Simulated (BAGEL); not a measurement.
# CH4ClSi (SMILES [SiH2]CCl): UHF/6-311+G(d,p) (density fitting with qzvpp-jkfit)

What is the vertical doublet–quartet gap of CH4ClSi at UHF/6-311+G** (density fitting with qzvpp-jkfit)? 

Program for the calculation: BAGEL 1.2.2.

## Step 1: Starting point

The species is CH4ClSi (7 atoms), meant as a doublet with charge 0. SMILES: `[SiH2]CCl`. The coordinates come from a GFN2-xTB relaxation. This is one conformer, not always the lowest.

Bond lengths: Si1–C2 1.907 Å, C2–Cl3 1.791 Å, Si1–H4 1.453 Å, Si1–H5 1.458 Å, C2–H6 1.088 Å, C2–H7 1.090 Å. Angles: Si1–C2–Cl3 109.2°, Si1–C2–H6 113.5°, Si1–C2–H7 112.5°, Cl3–C2–H6 106.7°, Cl3–C2–H7 106.2°, C2–Si1–H4 111.2°, C2–Si1–H5 109.9°, H6–C2–H7 108.3°, H4–Si1–H5 116.2°.

## Step 2: A single-point energy at UHF/6-311+G(d,p) (density fitting with qzvpp-jkfit)

Input file calc.json:

```json
{ "bagel": [

{
  "title": "molecule",
  "basis": "6-311+gss.json",
  "df_basis": "qzvpp-jkfit",
  "angstrom": true,
  "geometry": [
    { "atom": "Si", "xyz": [      -0.545550,       0.186730,      -1.006000 ] },
    { "atom": "C", "xyz": [       0.561640,      -0.080140,       0.523650 ] },
    { "atom": "Cl", "xyz": [       0.748560,      -1.837440,       0.815800 ] },
    { "atom": "H", "xyz": [      -1.797100,      -0.541410,      -0.881770 ] },
    { "atom": "H", "xyz": [      -0.656700,       1.611140,      -1.294190 ] },
    { "atom": "H", "xyz": [       1.563960,       0.327040,       0.409970 ] },
    { "atom": "H", "xyz": [       0.125200,       0.334090,       1.432550 ] }
  ]
},

{ "title": "uhf", "nopen": 1 },

{ "title": "print", "file": "orbitals.molden", "orbitals": true }

]}
```

The basis set 6-311+G** is read from a file made from the Basis Set Exchange's data (not shown).

Command:

```sh
$ BAGEL_NUM_THREADS=1 BAGEL calc.json > calc.out
```

Log:

```text
* using 1 threads per process

  ===============================================================
  ===============================================================

  *** Geometry ***

  { "atom" : "Si", "xyz" : [     -1.030940,      0.352869,     -1.901064 ] },
  { "atom" : "C", "xyz" : [      1.061346,     -0.151443,      0.989555 ] },
  { "atom" : "Cl", "xyz" : [      1.414573,     -3.472258,      1.541639 ] },
  { "atom" : "H", "xyz" : [     -3.396027,     -1.023117,     -1.666304 ] },
  { "atom" : "H", "xyz" : [     -1.240983,      3.044613,     -2.445665 ] },
  { "atom" : "H", "xyz" : [      2.955456,      0.618016,      0.774731 ] },
  { "atom" : "H", "xyz" : [      0.236594,      0.631339,      2.707127 ] },

  Number of auxiliary basis functions:      403

  Since a DF basis is specified, we compute 2- and 3-index integrals:
    o Being stored without compression. Storage requirement is 0.036 GB

  Number of basis functions:      106
  Number of electrons      :       41

    * METHOD: MOLECULE                             0.18

  *** Open-shell HF ***

  === Nuclear Repulsion ===
   132.9988306488

      * DIIS with orbital gradients will be used.

  === UHF iteration (6-311+gss.json) ===
      0       -788.47868536          0.02890243           0.13
      1       -788.58235998          0.01433104           0.13
      2       -788.60036073          0.00735026           0.13
      3       -788.60592192          0.00116541           0.13
      4       -788.60639934          0.00035760           0.13
      5       -788.60645142          0.00011947           0.13
      6       -788.60646364          0.00002807           0.13
      7       -788.60646499          0.00000882           0.13
      8       -788.60646523          0.00000372           0.13
      9       -788.60646530          0.00000131           0.13
     10       -788.60646532          0.00000056           0.13
     11       -788.60646532          0.00000025           0.13
     12       -788.60646532          0.00000009           0.13
     13       -788.60646532          0.00000002           0.13
     14       -788.60646532          0.00000001           0.13
    * SCF iteration converged.

    * S^2 (UHF) is 0.7541

    * Permanent dipole moment:
           (    0.096946,    -0.825533,     0.088046) a.u.

    * METHOD: UHF                                  2.12

    * METHOD: PRINT                                0.03

  ===============================================================
```

It took 2.5 s on 1 thread of Arm Neoverse V1, shared host; peak memory 0.12 GiB.

## Step 3: The quartet at the same level

Input file hf.json:

```json
{ "bagel": [

{
  "title": "molecule",
  "basis": "6-311+gss.json",
  "df_basis": "qzvpp-jkfit",
  "angstrom": true,
  "geometry": [
    { "atom": "Si", "xyz": [   -0.545550,    0.186730,   -1.006000 ] },
    { "atom": "C", "xyz": [    0.561640,   -0.080140,    0.523650 ] },
    { "atom": "Cl", "xyz": [    0.748560,   -1.837440,    0.815800 ] },
    { "atom": "H", "xyz": [   -1.797100,   -0.541410,   -0.881770 ] },
    { "atom": "H", "xyz": [   -0.656700,    1.611140,   -1.294190 ] },
    { "atom": "H", "xyz": [    1.563960,    0.327040,    0.409970 ] },
    { "atom": "H", "xyz": [    0.125200,    0.334090,    1.432550 ] }
  ]
},
{
  "title": "uhf",
  "nopen": 3
},
{
  "title": "print",
  "file": "orbitals.molden",
  "orbitals": true
}

]}
```

The basis set 6-311+G** is read from a file made from the Basis Set Exchange's data (not shown).

Command:

```sh
$ BAGEL_NUM_THREADS=1 BAGEL hf.json > hf.out
```

Log:

```text
* using 1 threads per process

  ===============================================================
  ===============================================================

  *** Geometry ***

  { "atom" : "Si", "xyz" : [     -1.030940,      0.352869,     -1.901064 ] },
  { "atom" : "C", "xyz" : [      1.061346,     -0.151443,      0.989555 ] },
  { "atom" : "Cl", "xyz" : [      1.414573,     -3.472258,      1.541639 ] },
  { "atom" : "H", "xyz" : [     -3.396027,     -1.023117,     -1.666304 ] },
  { "atom" : "H", "xyz" : [     -1.240983,      3.044613,     -2.445665 ] },
  { "atom" : "H", "xyz" : [      2.955456,      0.618016,      0.774731 ] },
  { "atom" : "H", "xyz" : [      0.236594,      0.631339,      2.707127 ] },

  Number of auxiliary basis functions:      403

  Since a DF basis is specified, we compute 2- and 3-index integrals:
    o Being stored without compression. Storage requirement is 0.036 GB

  Number of basis functions:      106
  Number of electrons      :       41

    * METHOD: MOLECULE                             0.19

  *** Open-shell HF ***

  === Nuclear Repulsion ===
   132.9988306488

      * DIIS with orbital gradients will be used.

  === UHF iteration (6-311+gss.json) ===
      0       -788.17999595          0.03245730           0.12
      1       -788.30370155          0.02102365           0.13
      2       -788.34284241          0.01282931           0.13
      3       -788.36229301          0.00201894           0.12
      4       -788.36639590          0.00152607           0.13
      5       -788.36868875          0.00118418           0.13
      6       -788.37183544          0.00071981           0.13
      7       -788.37311048          0.00029606           0.13
      8       -788.37322096          0.00023403           0.12
      9       -788.37331371          0.00014116           0.13
     10       -788.37335947          0.00008956           0.13
     11       -788.37338205          0.00004168           0.12
     12       -788.37338558          0.00002026           0.12
     13       -788.37338651          0.00001417           0.12
     14       -788.37338696          0.00001118           0.12
     15       -788.37338728          0.00001005           0.13
     16       -788.37338757          0.00000936           0.13
     17       -788.37338794          0.00000887           0.13
     18       -788.37338834          0.00000815           0.13
     19       -788.37338899          0.00000721           0.13
     20       -788.37338985          0.00000549           0.13
     21       -788.37339055          0.00000342           0.13
     22       -788.37339064          0.00000241           0.13
     23       -788.37339071          0.00000182           0.13
     24       -788.37339074          0.00000119           0.13
     25       -788.37339074          0.00000083           0.13
     26       -788.37339074          0.00000053           0.13
     27       -788.37339074          0.00000028           0.13
     28       -788.37339074          0.00000012           0.13
     29       -788.37339074          0.00000006           0.13
     30       -788.37339074          0.00000004           0.13
     31       -788.37339074          0.00000003           0.13
     32       -788.37339074          0.00000002           0.13
     33       -788.37339074          0.00000002           0.12
     34       -788.37339074          0.00000002           0.13
     35       -788.37339074          0.00000001           0.12
    * SCF iteration converged.

    * S^2 (UHF) is 3.7690

    * Permanent dipole moment:
           (   -0.011897,    -0.154851,    -0.095233) a.u.

    * METHOD: UHF                                  4.76

    * METHOD: PRINT                                0.03

  ===============================================================
```

Run time: 5.1 s. Hardware: 1 thread of Arm Neoverse V1, shared host; peak memory 0.12 GiB.

## Step 4: Outcome

Level: UHF/6-311+G** (density fitting with qzvpp-jkfit).

```
                                        quantity          value
                           doublet: total energy  -788.60647 Eh
                          doublet: dipole moment         2.12 D
                                   doublet: ⟨S²⟩          0.754
                           quartet: total energy  -788.37339 Eh
                          quartet: dipole moment         0.46 D
                                   quartet: ⟨S²⟩          3.769
vertical energy of the quartet above the doublet       6.342 eV
```

What this shows: At this shape the quartet lies 6.34 eV (612 kJ/mol) above the doublet.
